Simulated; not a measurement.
## How the surface energy of the (211) face of fcc Cu moves with the method

No measured value is used here.

```csv
level (code),value (J/m²)
LDA,2.07
PBE,1.52
r²SCAN,1.80
```

Computed faces are unreconstructed. Each level is taken at its own relaxed cell. The program's density-functional and Hartree–Fock values are scalar-relativistic unless marked +SOC, with PAW data made under PBE.

The program is a code for electronic structure.
